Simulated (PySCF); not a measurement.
An unknown is described by computed data only.

Formula: C4H6N2.

* 13C NMR: chemical shifts (computed TMS as zero) by class: 169.3 (1 C), 162.2 (1 C), 137.0 (1 C), 132.2 (1 C) ppm [GIAO PBE0/pcSseg-1]
* Rotational structure: rotational constants A, B, C: 10.135, 2.290, 1.868 GHz [GFN2-xTB]
* UV, strongest line: among the 8 lowest singlet transitions: S4 at 6.30 eV (197 nm, f = 0.269) [TDDFT wB97X-D/def2-SVPD]
* Triplet: lowest triplet excitation (Tamm–Dancoff): 3.11 eV [TDA wB97X-D/def2-SVPD]
* UV, first state: lowest singlet excitation: 3.88 eV (319 nm, f = 0.000) [TDDFT wB97X-D/def2-SVPD]
* Couplings: largest of the computed one-bond spin–spin couplings (means over like bonds): 13C–1H +179.1, 13C–1H +170.7, 13C–1H +163.6, 13C–1H +160.4, 13C–13C +78.9, 15N–1H -56.1, 13C–13C +55.7, 13C–13C +54.2 Hz [B3LYP/pcJ-1, spin–dipole term left out for some pairs]
* Dipole: 4.07 D [wB97X-D/def2-SVPD]
* Polarisability: 63.3 au [wB97X-D/def2-SVPD]
* NMR, other nuclei: isotropic shieldings of nuclei other than C and H, by class: -116 (1 N), -66 (1 N) ppm [GIAO PBE0/pcSseg-1]

The electronic properties come from PySCF, for the isolated species, density fitting. Levels stand in brackets. One conformer (not necessarily the lowest) at the GFN2-xTB geometry, without solvent, vibrations or thermal averaging. GFN2-xTB frequencies show an imaginary mode (50i cm⁻¹), so this geometry is no minimum at that level. Each NMR value is the plain mean over a class of atoms that symmetry, rotation or inversion makes alike.

**Question.** What is the compound? Reason from the data.

**Answer.** Numbering: `[H]/[N:4]=[C:3]([CH:2]=[CH2:1])/[CH:5]=[N:6]\[H]`. Its formula, C4H6N2, gives 3 degrees of unsaturation: 0 rings and 3 π bonds in the structure found. 4 carbons fall into 4 classes; from least to most shielded: imine carbon [C5] (169.3 ppm), imine carbon [C3] (162.2 ppm), alkene CH carbon [C2] (137.0 ppm), terminal =CH2 carbon [C1] (132.2 ppm). The other shieldings belong to: -116 ppm, imine nitrogen [N6]; -66 ppm, imine nitrogen [N4]. The couplings run between: +179.1 Hz, imine carbon [C5] and its hydrogen; +170.7 Hz, terminal =CH2 carbon [C1] and its hydrogen; +163.6 Hz, alkene CH carbon [C2] and its hydrogen; +160.4 Hz, terminal =CH2 carbon [C1] and its hydrogen; +78.9 Hz, terminal =CH2 carbon [C1] and alkene CH carbon [C2]; -56.1 Hz, imine nitrogen [N4] and its hydrogen; +55.7 Hz, imine carbon [C3] and imine carbon [C5]; +54.2 Hz, alkene CH carbon [C2] and imine carbon [C3]. S1 is mainly HOMO→LUMO (weight 0.81); the largest Löwdin shares of the orbital it empties are 0.55 on an imine nitrogen, 0.15 on an imine carbon, 0.08 on an imine carbon and 0.08 on an N–H hydrogen, of the orbital it fills 0.21 on an imine nitrogen, 0.20 on an imine carbon, 0.16 on the terminal =CH2 carbon and 0.12 on the alkene CH carbon. The optimised geometry has point group Cs and is an asymmetric top. Structure: `[H]/N=C\C(C=C)=N\[H]`. Computed isomers that give other values at the same levels: `Cn1cccn1` (13C chemical shifts (computed TMS as zero) by class: 141.0 (1 C), 131.7 (1 C), 112.8 (1 C), 39.5 (1 C) ppm); `Cc1ncc[nH]1` (13C chemical shifts (computed TMS as zero) by class: 144.8 (1 C), 133.9 (1 C), 118.9 (1 C), 16.2 (1 C) ppm); `Cn1ccnc1` (rotational constant A: 9.380 GHz; this holds for the one conformer computed). The assignments are read from this structure; whether some other isomer fits the data as well wasn't checked.

The values belong to the conformer `[H]/[N:4]=[C:3]([CH:2]=[CH2:1])/[CH:5]=[N:6]\[H]`: C1–C2–C3–N4 0°, C2–C3–C5–N6 180°.

Cost: 6 timed runs behind this (inputs of 12 atoms) took 11 to 55 s of wall time each (median 25 s), on one thread of Arm Neoverse N1 or Arm Neoverse V1 (where recorded). For example: PBE0/pcSseg-1 NMR shielding (3 runs), 11 to 25 s each; TDDFT wB97X-D/def2-SVPD, 26 s; B3LYP/pcJ-1 indirect spin-spin coupling, 55 s. This isn't a like-for-like benchmark. Some hosts were shared with other jobs.
